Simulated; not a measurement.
# Structure relaxation of TaRh₂

All numbers below come from DFT PBE, scalar-relativistic, plane waves, PAW. Cutoff 420 eV, Γ-centred k mesh, Gaussian smearing, no spin polarisation in the final step.

The start puts TaRh₂ on the cadmium chloride structure type (R-3m, No. 166), with Ta in place of Cd, Rh in place of Cl, at a guessed volume.

```
CELL_PARAMETERS angstrom
1.63816 0.94579 4.94765
-1.63816 0.94579 4.94765
0.00000 -1.89158 4.94765
ATOMIC_POSITIONS crystal
Ta 0.00000 0.00000 0.00000
Rh 0.75000 0.75000 0.75000
Rh 0.25000 0.25000 0.25000
```

Cell and atoms relax at zero pressure; the relaxation can't lower the symmetry of the start. After a coarse first stage the cell is made exact in the group found at 0.06 Å.

The zero of energy is the elements' standard structures at the same level; no fitted shifts are applied.

(1) What does it relax into?

(2) What are its volume, energy, density and gap?

## Answers

(1) It keeps R-3m (No. 166), but not the shape of the type it started on. Conventional cell: a = 2.839 Å, c = 19.982 Å. Ta has 6 Rh at 2.73 Å and 6 Ta at 2.84 Å; around Rh lie 3 Ta at 2.73 Å and 9 Rh at 2.82–2.84 Å.

```xyz
3
Lattice="1.4196 0.8196 6.6605 -1.4196 0.8196 6.6605 0.0000 -1.6393 6.6605" Properties=species:S:1:pos:R:3 pbc="T T T"
Ta    0.0000    0.0000    0.0000
Rh    0.0000    0.0000   15.5063
Rh    0.0000    0.0000    4.4753
```

(2) The volume per atom is 15.50 Å³ and the density is 13.81 g/cm³. The energy over the elements is -0.23 eV/atom and the gap on the 18×18×18 mesh is 0 eV (a metal).

The final run used a 18×18×18 mesh on its 3-atom cell and 0.10 eV smearing. For metals, differences of a few meV/atom aren't resolved. Spin–orbit coupling is left out. A structure relaxed within its symmetry needn't be a true minimum. The steps took about 4 core-minutes in all.